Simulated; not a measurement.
Stretching the C1–H3 bond in CHN (SMILES C#N) (multiplicity 1 held, fragments rigid). Energies count from the point at 1.067 Å.
Geometry at that point (charge 0, multiplicity 1):
```
atom   x (Å)   y (Å)    z (Å)
----  ------  ------  -------
C     0.0000  0.0000  -0.4969
N     0.0000  0.0000   0.6493
H     0.0000  0.0000  -1.5636
```

R- and RO- levels are restricted; in cc, def2 and unpolarised 6-31G sets they are followed outwards from rest. U- levels take the lowest unrestricted solution at each point, which mixes spins at long bonds. Of the coupled-cluster curves, these end over 12 kcal/mol above U-CCSD(T), on another limit or by the restricted method's failure: R-CCSD/cc-pVDZ. Curves can end on different states.

Frozen-core correlation.

Codes used: the program. Each number belongs to the level named beside it.

Energies in eV.

```
R (Å)  R-HF/cc-pVDZ  U-SCS-MP2/cc-pVDZ  R-CCSD/cc-pVDZ  U-CCSD/cc-pVDZ  R-CCSDT/cc-pVDZ
-----  ------------  -----------------  --------------  --------------  ---------------
0.853          1.51               1.61            1.62            1.62             1.62
0.960          0.30               0.35            0.36            0.36             0.36
1.067          0.00               0.00            0.00            0.00             0.00
1.173          0.20               0.15            0.14            0.14             0.14
1.280          0.68               0.57            0.55            0.55             0.54
1.440          1.63         (withheld)            1.39            1.39             1.36
1.600          2.67               2.37            2.28            2.28             2.22
1.867          4.31               4.84            3.60            3.70             3.50
2.133          5.73               5.75            4.61            4.72             4.41
2.454          7.10               6.14            5.37            5.29             5.04
2.880          8.44               6.29            5.88            5.47             5.38
3.414          9.55         (withheld)            6.11            5.51             5.49
```

Task: Some entries are withheld; supply them.

Result: 
- 1.440, U-SCS-MP2/cc-pVDZ: 1.43
- 3.414, U-SCS-MP2/cc-pVDZ: 6.32

Doubts at one or more of the structures used: a restricted determinant that unrestricted orbitals would lower (R-HF/cc-pVDZ, R-CCSD/cc-pVDZ, R-CCSDT/cc-pVDZ); a spin-contaminated determinant (U-SCS-MP2/cc-pVDZ, U-CCSD/cc-pVDZ); other coupled-cluster roots lie near (R-CCSD/cc-pVDZ, R-CCSDT/cc-pVDZ); T1 above 0.05 (R-CCSD/cc-pVDZ, U-CCSD/cc-pVDZ, R-CCSDT/cc-pVDZ); the program's own flag: large difference (U-CCSD/cc-pVDZ).
